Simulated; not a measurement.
Input file:

```yaml
crystal:
  periodic: [false, false, false]
  atoms:
    - {symbol: B, position_ang: [0.000000, 0.003306, 1.549431]}
    - {symbol: Al, position_ang: [0.000000, 0.003306, -0.529897]}
    - {symbol: H, position_ang: [0.000000, -1.408021, -1.250404]}
    - {symbol: H, position_ang: [0.000000, 1.284059, -1.183743]}
basis:
  gaussian: {orbitals: 6-31G}
magnetization: {spin_polarized: true, initial_magnetization: 2}
hamiltonian: {xc: {name: B3LYP}, pseudopotentials: {relativity: none}}
correlation: {method: ccsdt_q_b, electrons: all, diis_vectors: 1}
output: {forces: true}
```

```sh
$ dft run in.yaml --threads 1 --pin off --events-out ev --progress --plain --max-ram 2393MiB
```

Output:

```
571 factors; integrals over basis functions are off by at most 1.6e-7 eV
mean field evaluation 1: about -7299.6919 eV, gradient 6.6e0 eV
mean field evaluation 2: about -7299.7364 eV, gradient 6.5e0 eV
mean field evaluation 4: about -7300.1671 eV, gradient 1.5e0 eV
mean field evaluation 8: about -7300.1970 eV, gradient 1.9e-2 eV
mean field evaluation 16: about -7300.1970 eV, gradient 2.5e-5 eV
mean field -7300.19704416 eV, -268.2772931216 hartree, gradient 3.8e-6 eV, S^2 2.001079; 2 other end points of the search recorded, 0 dependent functions left out
reference -7280.54660734 eV, -267.5551528882 hartree; 11, 9 occupied and 15, 17 virtual orbitals, 571 factors
Error: the run needs more than the 2.33 GiB of memory given, because the steps of its equations don't fit beside its arrays
refused for memory
```

The run gave no result to rely on (out of memory).

Ran on 1 thread of Arm Neoverse V1, shared host: 42 s wall, 0.84 GiB peak host memory.
